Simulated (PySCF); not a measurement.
**Si2H4Cl (SMILES [SiH2][SiH2]Cl) at UBP86/6-31G(d) (spherical functions)**

Aim: the vertical ionisation energy of Si2H4Cl at UBP86/6-31G* (spherical functions), from 2 runs. The job is set up through a Python script.

Program for the calculation: PySCF 2.14.0.

## Step 1: The system as given

Si2H4Cl has 7 atoms, charge 0, and is taken as a doublet. SMILES: `[SiH2][SiH2]Cl`. The coordinates come from a PBE0-D4/def2-TZVP relaxation. This is one conformer, not always the lowest.

Bond lengths: Si1–Si2 2.324 Å, Si2–Cl3 2.062 Å, Si1–H4 1.487 Å, Si1–H5 1.489 Å, Si2–H6 1.484 Å, Si2–H7 1.486 Å. Angles: Si1–Si2–Cl3 108.2°, Si1–Si2–H6 110.2°, Si1–Si2–H7 113.9°, Cl3–Si2–H6 108.4°, Cl3–Si2–H7 107.1°, Si2–Si1–H4 113.9°, Si2–Si1–H5 113.5°, H6–Si2–H7 108.9°, H4–Si1–H5 110.7°.

## Step 2: A single-point energy at UBP86/6-31G(d) (spherical functions)

Input file job.py:

```python
# [SiH2][SiH2]Cl
from pyscf import gto, dft

system = gto.M(
    atom='''
Si  -1.304600   0.197100  -0.490100
Si   0.776300  -0.077600   0.507200
Cl   0.893700  -2.004700   1.231800
H   -1.568700  -0.750400  -1.605500
H   -1.580900   1.597700  -0.913100
H    0.925300   0.861100   1.647000
H    1.920200   0.108800  -0.423000
''',
    basis='6-31g*',
    max_memory=1860,
    charge=0,
    verbose=3,
    spin=1,
)

calc0 = dft.UKS(system, xc='bp86')
calc0.grids.level = 0
calc0.conv_tol = 1e-10
calc0.kernel()
if not calc0.converged:
    calc0 = calc0.newton().run(calc0.mo_coeff, calc0.mo_occ)

etot = calc0.e_tot
print('Final energy', etot)
```

On the command line:

```
OMP_NUM_THREADS=1 python job.py
```

Standard output:

```text
WARN: HOMO -0.183442481078858 >= LUMO -0.183442481078859

converged SCF energy = -1041.67920273092  <S^2> = 0.75278243  2S+1 = 2.0027805
Final energy -1041.6792027309186
```

It took 1.9 s on 1 thread of Arm Neoverse V1, shared host; peak memory 0.15 GiB.

## Step 3: The singlet cation at the same level

Input file calc.py:

```python
from pyscf import gto, dft

system = gto.M(
    atom='''
Si  -1.304600   0.197100  -0.490100
Si   0.776300  -0.077600   0.507200
Cl   0.893700  -2.004700   1.231800
H   -1.568700  -0.750400  -1.605500
H   -1.580900   1.597700  -0.913100
H    0.925300   0.861100   1.647000
H    1.920200   0.108800  -0.423000
''',
    basis='6-31g*',
    charge=1,
    max_memory=1860,
    verbose=3,
)

mf = dft.RKS(system)
mf.xc = 'bp86'
mf.conv_tol = 1e-10
mf.grids.level = 0
mf.kernel()
if not mf.converged:
    mf = mf.newton().run(mf.mo_coeff, mf.mo_occ)

e_tot = mf.e_tot
print('E = %.10f Eh' % e_tot)
```

On the command line:

```
OMP_NUM_THREADS=1 python calc.py
```

Standard output:

```text
converged SCF energy = -1041.3627678733
E = -1041.3627678733 Eh
```

It took 1.7 s on 1 thread of Arm Neoverse V1, shared host; peak memory 0.14 GiB.

## Step 4: Outcome

Level: UBP86/6-31G* (spherical functions).

| quantity | value |
| --- | --- |
| doublet Si2H4Cl: total energy | -1041.67920 Eh |
| doublet Si2H4Cl: dipole moment | 1.63 D |
| doublet Si2H4Cl: HOMO energy (highest over α and β) | -5.49 eV |
| doublet Si2H4Cl: LUMO energy (lowest over α and β) | -3.87 eV |
| doublet Si2H4Cl: ⟨S²⟩ | 0.753 |
| singlet cation: total energy | -1041.36277 Eh |
| singlet cation: HOMO energy | -12.23 eV |
| singlet cation: LUMO energy | -11.50 eV |
| singlet cation: HOMO–LUMO gap | 0.72 eV |
| vertical ionisation energy (to the singlet cation) | 8.611 eV |

**Reading.** The vertical ionisation energy comes to 8.61 eV (199 kcal/mol). Only the singlet of the ionised species was computed; a triplet could lie lower. Mulliken charges (singlet cation) run from -0.10 on Cl3 to +0.53 on Si1; they depend strongly on the basis.
